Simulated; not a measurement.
Compare A (`CC=C=C=CC`) with its isomer B (`C1CC2=C1CC2`).

Isolated molecules relaxed with PBE0-D4/def2-TZVP; ΔE leaves out vibrations. CCSD(T)/CBS adds triple-zeta CCSD(T) − MP2 to the extrapolated MP2 energy (def2 sets, frozen cores). DFT in def2-TZVPP. B3LYP here is the variant with VWN-RPA as its local correlation; programs differ in this.

A:

```xyz
14

C     2.100    0.661    1.799
C     1.022   -0.372    1.758
C     0.136   -0.492    0.796
C    -0.715   -0.604   -0.131
C    -1.599   -0.718   -1.097
C    -1.664    0.164   -2.299
H     2.009    1.280    2.698
H     3.087    0.190    1.839
H     2.060    1.310    0.925
H     0.976   -1.072    2.591
H    -2.341   -1.511   -1.024
H    -2.634    0.667   -2.359
H    -0.881    0.922   -2.278
H    -1.555   -0.424   -3.217
```

B:

Z-matrix (Å, degrees):
```
C
C 1 1.520
C 1 1.591 2 84.8
H 1 1.093 2 116.6 3 114.7
H 1 1.093 2 116.6 3 -114.7
C 2 1.520 1 169.5 3 179.9
C 2 1.314 1 95.2 3 0.0
H 3 1.093 1 114.4 2 116.9
H 3 1.093 1 114.4 2 -116.9
C 6 1.591 2 84.8 1 -179.9
H 6 1.093 2 116.6 1 -65.3
H 6 1.093 2 116.6 1 65.4
H 10 1.093 6 114.4 2 116.9
H 10 1.093 6 114.4 2 -116.9
```

Problem. Which is lower in electronic energy at CCSD(T)/CBS, and by how much? (Estimate.)

Solution. The program gave: A, by 115.8 kJ/mol.

Problem. Give E(B) − E(A) in kJ/mol with B3LYP, B3LYP-D4, CCSD/def2-TZVPP, B2PLYP, PBE0-D4, ωB97M-V, MP2/def2-TZVPP. (Estimate.)

Solution. Computed: B3LYP 161.7, B3LYP-D4 155.9, CCSD/def2-TZVPP 113.9, B2PLYP 142.6, PBE0-D4 106.0, ωB97M-V 106.8, MP2/def2-TZVPP 100.2. None reverses the order clearly.

Largest T1 diagnostic: 0.013.

In def2-TZVPP, CCSD(T) changes the Hartree–Fock value by −34.3 kJ/mol (the triples alone add +1.6 kJ/mol) and MP2 changes it by −49.7 kJ/mol. From PBE to PBE0 (25 % exact exchange), in def2-TZVPP and without D4, E(B) − E(A) moves by −19.8 kJ/mol.

Wall-clock times of runs on species here (14 atoms): B97M-V/def2-TZVPP single point, 5.5 s on 4 threads; PBE0-D4/def2-TZVPP single point (2 runs), 2.5 to 11 s each on 2 to 4 threads, plus one NVIDIA H100 GPU for one of the runs; PBE0-D4/def2-TZVP relaxation (2 runs), 11 to 17 s each on 2 to 4 threads, plus one NVIDIA H100 GPU for one of the runs; PBE0-D4/def2-TZVP vibrational analysis, 2.3 min on 4 threads. They ran on AMD EPYC 7R13 or Intel Xeon 6975P-C. The hosts and some GPUs were shared with other jobs. The program was a development build.
